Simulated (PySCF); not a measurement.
C$_{2}$H$_{7}$N, charge -1, doublet, at the geometry of the source list (a state made from the parent by changing its charge; the spin is typed, not shown lowest) (in this run its highest filled SCF level lies above zero, so its values depend strongly on the basis, on diffuse functions most of all). Base run: B3LYP/6-31G** run with PySCF.

Geometry (Å):
```xyz
10

C      1.0493     0.4729    -0.0171
C     -0.0834    -0.5359    -0.1527
N     -1.3659     0.1456    -0.0547
H      2.0103    -0.0172    -0.1477
H      0.9397     1.2496    -0.7683
H      1.0258     0.9382     0.9661
H      0.0445    -1.3307     0.6037
H     -0.0418    -1.0056    -1.1397
H     -2.1289    -0.5175    -0.1389
H     -1.4498     0.6006     0.8492
```
Charge -1, spin multiplicity 2.
Orbitals are unrestricted.
All else is at PySCF's defaults.

Each row names what was changed in the base input (with any setting that the change needs).

```csv
change,basis functions,E (Eh),HOMO (eV)
base,77,-135.01892,6.42
basis = cc-pVDZ-DK; relativity = none,77,-135.04504,5.33
basis = x2c-SVPall; relativity = spin-free X2C; nucleus = Gaussian (with mol.nucmod = 'G'),77,-135.01034,5.11
basis = cc-pVTZ-DK; relativity = spin-free X2C; nucleus = Gaussian (with mol.nucmod = 'G'),188,-135.19688,4.21
basis = cc-pVDZ-DK; relativity = spin-free X2C; nucleus = Gaussian (with mol.nucmod = 'G'),77,-135.10699,5.33
basis = x2c-SVPall; relativity = spin-free X2C,77,-135.01035,5.11
basis = cc-pVTZ-DK; relativity = none,188,-135.13518,4.21
basis = x2c-SVPall; relativity = none,77,-134.95238,5.11
basis = cc-pVDZ-DK; relativity = spin-free X2C,77,-135.10700,5.33
basis = cc-pVTZ-DK; relativity = spin-free X2C,188,-135.19689,4.21
```

Total energies compare only within one method and basis.

Open shells are given as the SCF converged; they aren't shown to be the lowest states, and a large step between rows can be another state.

Basis sets contracted for a relativistic Hamiltonian are a mismatch without it, so the rows without relativity aren't non-relativistic limits. No row has spin-orbit coupling; sets with core potentials leave out the core electrons.
